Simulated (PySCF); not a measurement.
Gas-phase reaction: 2 AlCH3 + 3 CH2CF2 ⇌ 2 AlF3 + 2 C4H6 (cyclic)

Computed with PySCF (xtb for GFN2) and rigid-rotor harmonic-oscillator thermochemistry at 1 bar. † marks an energy on the PBE0/def2-TZVP geometry and frequencies; other levels use their own. CCSD(T) freezes the core. 6-31G* has spherical d functions here. All species are closed-shell singlets. AlCH3: computed as isolated molecules; such fragments, hydroxides, amides, oligomers or adducts are transient or little studied in the gas. CCSD(T) isn't extrapolated to the basis-set limit; its ΔH°(298 K) is -1293.3 kJ in def2-SVP and -1364.0 kJ in def2-TZVPP. The harmonic model lacks anharmonicity and excited electronic states, which grow with temperature; levels with a mode under 35 cm⁻¹ are left out.

ΔH° and ΔS° at 298 K: CCSD(T)/def2-TZVPP† -1364 kJ, -196 J/K; GFN2-xTB -1650 kJ, -200 J/K; HF/6-31G* -1301 kJ, -194 J/K; HF/def2-TZVP† -1324 kJ, -196 J/K; M06-2X/def2-TZVP† -1315 kJ, -196 J/K.

**Question.** With the heat capacities included, give log10 K (1 bar) at 500, 800, 1400, 1600, 2500 K from CCSD(T)/def2-TZVPP†, GFN2-xTB, HF/6-31G*, HF/def2-TZVP†, M06-2X/def2-TZVP†.

**Answer.** 
| T (K) | CCSD(T)/def2-TZVPP† | GFN2-xTB | HF/6-31G* | HF/def2-TZVP† | M06-2X/def2-TZVP† |
|---|---|---|---|---|---|
| 500 | 132.2 | 161.7 | 125.7 | 128.0 | 127.1 |
| 800 | 78.6 | 96.9 | 74.6 | 76.0 | 75.4 |
| 1400 | 40.4 | 50.6 | 38.1 | 38.9 | 38.5 |
| 1600 | 34.0 | 43.0 | 32.1 | 32.7 | 32.4 |
| 2500 | 18.1 | 23.7 | 16.9 | 17.3 | 17.1 |
